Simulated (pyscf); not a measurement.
Structures and frequencies: ωB97X-D3(BJ)/def2-SVP in PySCF.

Question: H₃C–BH–NH₂ + H₂ → H₂B–CH₃ + NH₃
Surface: singlet. Broken: B–N, H–H. Formed: B–H, H–N. Give ΔE‡ and ΔE from ωB97M-D3(BJ)/def2-TZVP, relative to the separated reactants.

Answer: ΔE‡ = 40.5 kcal/mol, ΔE = +30.3 kcal/mol. Zero-point energy shifts the barrier by +3.4 kcal/mol. It is a four-centre exchange, with an imaginary mode of 1383i cm⁻¹. On the product side the descent ends in an adduct with a B–N contact, 26.7 kcal/mol under the separated species and 37.5 kcal/mol under the saddle at ωB97X-D3(BJ)/def2-TZVP. What is counted as broken (B–N) persists as a longer contact in the product adduct; parting that adduct is a step of its own. At the saddle there is also a short B–H contact that neither side keeps. This is the saddle that the search found; another between the same sides may lie lower.
